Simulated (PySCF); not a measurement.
# SiH2ClO (SMILES O[SiH]Cl): levels of theory compared

We compute a comparison of 3 runs (U-r2SCAN/STO-3G, UMP2/STO-3G, UCISD/STO-3G) of SiH2ClO. Input form: a Python script.

The results are computed with PySCF 2.14.0.

2 further runs of the same task are left out: 2 set aside as unsound or not needed.

**1. Starting point**

The species is SiH2ClO (5 atoms), meant as a doublet with charge 0. As SMILES, `O[SiH]Cl`. One bond was lengthened or shortened from a relaxed shape.

Bond lengths: O1–Si2 1.967 Å, Si2–Cl3 2.065 Å, O1–H4 0.959 Å, Si2–H5 1.488 Å. Angles: O1–Si2–Cl3 111.1°, O1–Si2–H5 105.3°, Cl3–Si2–H5 108.3°, Si2–O1–H4 118.3°.

**2. The energy at U-r2SCAN/STO-3G (run 1)**

start.xyz reads:

```xyz
5
ClH2OSi
O     -0.948866    -0.614368    -0.978610
Si    -0.092300     0.479800     0.414000
Cl     1.606600    -0.440800     1.143600
H     -1.166866    -1.525568    -0.772110
H      0.316000     1.736300    -0.271100
```

calc.py reads:

```python
from pyscf import gto, dft

molecule = gto.Mole()
molecule.atom = 'start.xyz'
molecule.verbose = 4
molecule.max_memory = 1860
molecule.basis = 'sto-3g'
molecule.spin = 1
molecule.build()

myscf = dft.UKS(molecule)
myscf.xc = 'r2scan'
myscf.conv_tol = 1e-10
myscf.grids.level = 5
myscf.kernel()
if not myscf.converged:
    myscf = myscf.newton().run(myscf.mo_coeff, myscf.mo_occ)

e_final = myscf.e_tot
print('Final energy', e_final)
```

On the command line:

```sh
$ OMP_NUM_THREADS=1 python calc.py
```

What it wrote:

```text
PySCF version 2.14.0

[INPUT] num. atoms = 5
[INPUT] num. electrons = 41
[INPUT] charge = 0
[INPUT] spin (= nelec alpha-beta = 2S) = 1
[INPUT] symmetry False subgroup None
[INPUT] Mole.unit = angstrom
[INPUT] Symbol           X                Y                Z      unit          X                Y                Z       unit  Magmom
[INPUT]  1 O     -0.948866000000  -0.614368000000  -0.978610000000 AA   -1.793096868912  -1.160987259697  -1.849304882761 Bohr   0.0
[INPUT]  2 Si    -0.092300000000   0.479800000000   0.414000000000 AA   -0.174421721297   0.906690594566   0.782346615570 Bohr   0.0
[INPUT]  3 Cl     1.606600000000  -0.440800000000   1.143600000000 AA    3.036033991726  -0.832991275708   2.161090796053 Bohr   0.0
[INPUT]  4 H     -1.166866000000  -1.525568000000  -0.772110000000 AA   -2.205057164067  -2.882905704400  -1.459076438038 Bohr   0.0
[INPUT]  5 H      0.316000000000   1.736300000000  -0.271100000000 AA    0.597153455363   3.281131470082  -0.512304752370 Bohr   0.0

[... 44 lines left out ...]
WARN: HOMO -0.175964017431815 >= LUMO -0.175964017431817
[... 54 lines left out ...]
converged SCF energy = -816.614672347589  <S^2> = 0.75507735  2S+1 = 2.0050709
Final energy -816.614672347589
```

It took 12 s on 1 thread of Arm Neoverse V1, shared host; peak memory 0.24 GiB.

**3. The energy at UMP2/STO-3G (run 2)**

run.py reads:

```python
from pyscf import gto, mp

mol = gto.M(
    atom='''
O     -1.793097    -1.160987    -1.849305
Si    -0.174422     0.906691     0.782347
Cl     3.036034    -0.832991     2.161091
H     -2.205057    -2.882906    -1.459076
H      0.597153     3.281131    -0.512305
''',
    verbose=3,
    basis='sto-3g',
    max_memory=1860,
    spin=1,
    unit='bohr',
)

hf = mol.UHF()
hf.conv_tol = 1e-10
hf.kernel()
if not hf.converged:
    hf = hf.newton().run(hf.mo_coeff, hf.mo_occ)

pt = mp.MP2(hf, frozen=11).run()
energy = pt.e_tot
print('E(%s) = %.9f' % ('MP2', energy))
```

On the command line:

```sh
$ OMP_NUM_THREADS=1 python run.py
```

What it wrote:

```text
converged SCF energy = -815.163671763523  <S^2> = 0.80961735  2S+1 = 2.0587543
E(UMP2) = -815.234096067103  E_corr = -0.070424303579871
E(SCS-UMP2) = -815.24049213459  E_corr = -0.0768203710668856
E(MP2) = -815.234096067
```

Run time: 0.87 s. Hardware: 1 thread of Arm Neoverse V1, shared host; peak memory 0.12 GiB.

**4. The energy at UCISD/STO-3G (run 3)**

run.py reads:

```python
from pyscf import gto, ci

mol = gto.Mole()
mol.atom = '''
O     -1.793097    -1.160987    -1.849305
Si    -0.174422     0.906691     0.782347
Cl     3.036034    -0.832991     2.161091
H     -2.205057    -2.882906    -1.459076
H      0.597153     3.281131    -0.512305
'''
mol.basis = 'sto-3g'
mol.unit = 'bohr'
mol.max_memory = 1860
mol.verbose = 3
mol.spin = 1
mol.build()

mf = mol.UHF()
mf.conv_tol = 1e-10
mf.kernel()
if not mf.converged:
    mf = mf.newton().run(mf.mo_coeff, mf.mo_occ)

cisd = ci.CISD(mf, frozen=11)
cisd.kernel()
e_tot = cisd.e_tot
print('E = %.10f Eh' % e_tot)
```

On the command line:

```sh
$ OMP_NUM_THREADS=1 python run.py
```

What it wrote:

```text
converged SCF energy = -815.163671763523  <S^2> = 0.80961735  2S+1 = 2.0587543
E(UCISD) = -815.2596716401042  E_corr = -0.09599987658086245
E = -815.2596716401 Eh
```

Run time: 0.95 s. Hardware: 1 thread of Arm Neoverse V1, shared host; peak memory 0.12 GiB.

**5. The series**

```
run            level  integration grid  frozen core orbitals  energy (Eh)  dipole moment (D) of the reference  HOMO energy (eV)  LUMO energy (eV)  wall time
  1  U-r2SCAN/STO-3G                 5                     –  -816.614672                                2.03             -2.65             -0.80       12 s
  2      UMP2/STO-3G                 –                    11  -815.234096                                2.48             -7.47              4.33     0.87 s
  3     UCISD/STO-3G                 –                    11  -815.259672                                2.48             -7.47              4.33     0.95 s
```

**6. What came out**

```
                                                         quantity          value
                                              run 3: total energy  -815.25967 Eh
                      run 3: dipole moment (Hartree–Fock density)         2.48 D
run 3: HOMO energy (Hartree–Fock orbitals) (highest over α and β)       -7.47 eV
 run 3: LUMO energy (Hartree–Fock orbitals) (lowest over α and β)        4.33 eV
              run 3: correlation energy (11 core orbitals frozen)      -96.0 mEh
                         run 3: ⟨S²⟩ of the reference determinant          0.810
```

In runs 1, 2, 3 the basis is minimal, so the values are rough. All runs together took 14 s, the longest 12 s.
